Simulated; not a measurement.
The same calculation of C₅H₉Cl, SMILES C=CC(C)CCl as a Python script and as an input file (the Python package of the program (0.2.0)).

`run_energy.py`:
```python
# -*- coding: utf-8 -*-
"""Single point of C5H9Cl."""

from pathlib import Path

import dft as az
from ase import Atoms
import numpy as np


def main():
    atoms = Atoms(["C", "C", "C", "C", "C", "Cl", "H", "H", "H", "H", "H", "H", "H", "H", "H"], positions=[
        (2.1652, 0.0937, 0.554),
        (1.0991, -0.2894, -0.155),
        (-0.2944, 0.1973, 0.1682),
        (-0.8232, 1.0383, -0.9969),
        (-1.2278, -0.9912, 0.4402),
        (-0.7337, -1.8715, 1.9125),
        (2.0665, 0.7681, 1.399),
        (3.1519, -0.2713, 0.2883),
        (1.2419, -0.9603, -0.9978),
        (-0.2817, 0.8443, 1.0744),
        (-0.886, 0.4301, -1.9253),
        (-0.1497, 1.9033, -1.1793),
        (-1.834, 1.4324, -0.7576),
        (-2.2666, -0.6288, 0.5955),
        (-1.2275, -1.695, -0.4203),
    ])
    molecule = az.Crystal.molecule_from_ase(atoms)

    calc = (
        molecule.calculation()
        .basis(gaussian="def2-SVP")
        .correlation("mp2", electrons="valence")
        .scf(lower_state_search="off")
        .forces()
        .orbitals()
    )
    res = calc.run(threads=1, pin="off", runs_dir="c5h9cl_runs")
    r = res.report

    print("reference energy %16.6f eV" % r["reference_energy_ev"])
    print("total energy     %16.6f eV" % r["free_energy_ev"])
    print("occupied (up, down):", r["n_occupied"], " virtual:", r["n_virtual"], " frozen:", r["n_frozen"])

    parts = r["correlation"]
    for name in ("random_phase", "coupled_cluster", "perturbative"):
        if name in parts:
            print(f"{name:16s} {parts[name]['energy']['hartree']:12.7f} Ha")
    if "second_order" in parts:
        pair = parts["second_order"]
        print(f"MP2 same spin {pair['same_spin']['hartree']:.7f} Ha, opposite spin {pair['opposite_spin']['hartree']:.7f} Ha")

    symbols = [site.symbol for site in molecule.cartesian_sites]
    print("forces (eV/A)")
    for symbol, f in zip(symbols, r["forces_ev_ang"]):
        print(f"  {symbol:2s} {f[0]:9.4f} {f[1]:9.4f} {f[2]:9.4f}")

    charges = r["charge_distribution"]
    dipole = np.array(charges["dipole_moment_e_ang"]) * 4.803205
    print("dipole (D): {:.3f} {:.3f} {:.3f}, length {:.3f}".format(*dipole, np.linalg.norm(dipole)))
    print("atom  Mulliken   Lowdin")
    for symbol, m, l in zip(symbols, charges["mulliken_charges_e"], charges["lowdin_charges_e"]):
        print(f"{symbol:4s} {m:9.3f} {l:8.3f}")

    lines = Path(r["orbitals_path"]).read_text().splitlines()
    field_of = lambda key: [line.split("=")[1].strip() for line in lines if line.startswith(key)]
    orbitals = [(27.211386 * float(e), s, float(n)) for e, s, n in zip(field_of("Ene="), field_of("Spin="), field_of("Occup="))]
    homo = max(e for e, _, n in orbitals if n > 0.5)
    lumo = min(e for e, _, n in orbitals if n < 0.5)
    for e, spin, n in sorted(orbitals):
        if homo - 6 < e < lumo + 5:
            print(f"{spin:6s} {e:10.3f} eV  occupation {n:.0f}")


if __name__ == "__main__":
    main()
```

Running `python run_energy.py` prints:
```text
reference energy    -17789.972605 eV
total energy        -17812.688278 eV
occupied (up, down): [18, 18]  virtual: [105, 105]  frozen: 10
MP2 same spin -0.1981097 Ha, opposite spin -0.6366759 Ha
forces (eV/A)
  C     0.2109   -0.1278   -0.1558
  C    -0.4183    0.5378    0.7518
  C     0.0703   -0.2762   -0.3668
  C    -0.2669    0.1912   -0.1093
  C    -0.2381    0.3450   -0.0971
  Cl   -0.0678   -0.0323   -0.1427
  H     0.0301    0.1155    0.2155
  H     0.3074    0.0134    0.0438
  H    -0.1845   -0.2264   -0.3034
  H     0.1543   -0.3588   -0.2277
  H     0.0130    0.2630    0.2699
  H    -0.2575   -0.3588    0.0115
  H     0.2742   -0.1066   -0.1933
  H     0.3382   -0.1876   -0.0393
  H     0.0345    0.2084    0.3427
dipole (D): -0.416 1.007 -1.404, length 1.777
atom  Mulliken   Lowdin
C       -0.044    0.010
C       -0.061   -0.035
C       -0.156   -0.121
C       -0.039    0.037
C        0.027   -0.094
Cl      -0.162    0.160
H        0.041    0.005
H        0.043    0.004
H        0.030    0.014
H        0.047    0.013
H        0.038    0.006
H        0.054    0.012
H        0.041    0.005
H        0.072   -0.009
H        0.069   -0.007
Alpha     -15.839 eV  occupation 2
Alpha     -15.609 eV  occupation 2
Alpha     -14.809 eV  occupation 2
Alpha     -13.775 eV  occupation 2
Alpha     -13.373 eV  occupation 2
Alpha     -13.120 eV  occupation 2
Alpha     -11.555 eV  occupation 2
Alpha     -11.465 eV  occupation 2
Alpha      -9.913 eV  occupation 2
Alpha       4.463 eV  occupation 0
Alpha       4.504 eV  occupation 0
Alpha       5.251 eV  occupation 0
Alpha       5.807 eV  occupation 0
Alpha       6.192 eV  occupation 0
Alpha       6.500 eV  occupation 0
Alpha       6.795 eV  occupation 0
Alpha       7.480 eV  occupation 0
Alpha       7.540 eV  occupation 0
Alpha       7.849 eV  occupation 0
Alpha       8.006 eV  occupation 0
```

`input.yaml`:
```yaml
crystal:
  periodic: [false, false, false]
  atoms:
    - { symbol: C, position_ang: [2.1652, 0.0937, 0.554] }
    - { symbol: C, position_ang: [1.0991, -0.2894, -0.155] }
    - { symbol: C, position_ang: [-0.2944, 0.1973, 0.1682] }
    - { symbol: C, position_ang: [-0.8232, 1.0383, -0.9969] }
    - { symbol: C, position_ang: [-1.2278, -0.9912, 0.4402] }
    - { symbol: Cl, position_ang: [-0.7337, -1.8715, 1.9125] }
    - { symbol: H, position_ang: [2.0665, 0.7681, 1.399] }
    - { symbol: H, position_ang: [3.1519, -0.2713, 0.2883] }
    - { symbol: H, position_ang: [1.2419, -0.9603, -0.9978] }
    - { symbol: H, position_ang: [-0.2817, 0.8443, 1.0744] }
    - { symbol: H, position_ang: [-0.886, 0.4301, -1.9253] }
    - { symbol: H, position_ang: [-0.1497, 1.9033, -1.1793] }
    - { symbol: H, position_ang: [-1.834, 1.4324, -0.7576] }
    - { symbol: H, position_ang: [-2.2666, -0.6288, 0.5955] }
    - { symbol: H, position_ang: [-1.2275, -1.695, -0.4203] }
basis:
  gaussian:
    orbitals: def2-SVP
correlation:
  method: mp2
  electrons: valence
scf:
  lower_state_search: "off"
output:
  orbitals: {}
  forces: true
```

Caveats:
- The settings weren't tested for convergence.
- The geometry is a force-field or estimated start, not a minimum of this method, and the basis set is short of its limit.
- The Löwdin charges here are taken after orthogonalising the functions within each atom; they differ from plain Löwdin charges, and their signs can be unphysical.
- Alpha marks a spatial orbital of a restricted run, filled by both spins.
- Levels such as HOMO and LUMO are orbital energies: in Hartree-Fock the gap is too wide and the LUMO hangs on the basis.
- It ran for 10 s on 1 thread of Arm Neoverse V1, on a shared host, peak memory 0.45 GiB.

(A comment or docstring line of the script was reworded after the run, the code is as it ran; lines on the test bed's own set-up are left out of the output.)
